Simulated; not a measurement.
Program: an electronic-structure code.

input.yaml

```yaml
crystal:
  periodic: [false, false, false]
  atoms:
    - { symbol: C, position_ang: [0.441309, -2.518172, -0.595854] }
    - { symbol: C, position_ang: [0.035085, -1.310793, -0.213885] }
    - { symbol: S, position_ang: [3.0e-06, 0.076579, -1.314298] }
    - { symbol: C, position_ang: [-0.26132, 1.364381, -0.253431] }
    - { symbol: C, position_ang: [-0.4441, 2.343075, 0.4342] }
    - { symbol: O, position_ang: [-0.699025, 3.384206, 1.172538] }
    - { symbol: H, position_ang: [0.81087, -2.714858, -1.605877] }
    - { symbol: H, position_ang: [0.407723, -3.357141, 0.101719] }
    - { symbol: H, position_ang: [-0.333448, -1.104605, 0.794228] }
    - { symbol: H, position_ang: [0.125902, 3.786128, 1.48376] }
basis:
  gaussian: { orbitals: def2-SVP }
hamiltonian:
  xc: cam_b3lyp
  dispersion: d4
neb:
  order_check: false
  images: 7
  f_tol: 0.03
  max_iterations: 8
  initial_path: idpp
  final_atoms:
    - { symbol: C, position_ang: [0.43427822, -2.52139553, -0.59895859] }
    - { symbol: C, position_ang: [0.04473709, -1.30998605, -0.21223449] }
    - { symbol: S, position_ang: [0.00184881, 0.07666206, -1.31237526] }
    - { symbol: C, position_ang: [-0.2618737, 1.36284642, -0.25072125] }
    - { symbol: C, position_ang: [-0.44489164, 2.34400753, 0.43349434] }
    - { symbol: O, position_ang: [-0.70521661, 3.38515759, 1.17025851] }
    - { symbol: H, position_ang: [0.4141374, -3.35702908, 0.10326142] }
    - { symbol: H, position_ang: [0.78124513, -2.72400668, -1.61572382] }
    - { symbol: H, position_ang: [-0.29858734, -1.09807755, 0.80351518] }
```

Command:

```bash
$ dft run input.yaml --threads 2 --pin off --max-ram 3072MiB --backend cpu --events-out ev --progress --plain --runs-dir out
```

Q: What does the program answer?

A: The input was rejected before any iteration.

```
Error: invalid value for `neb.final_atoms`: lists 9 atoms but crystal.atoms has 10 — the final endpoint must contain the same atoms in the same order
```

Run time: the CAM-B3LYP-D4/def2-SVP path search behind this (10 atoms in its input) lasted 0.03 s of wall time on 2 threads of Arm Neoverse V1. The host was shared, and the program was a development build.
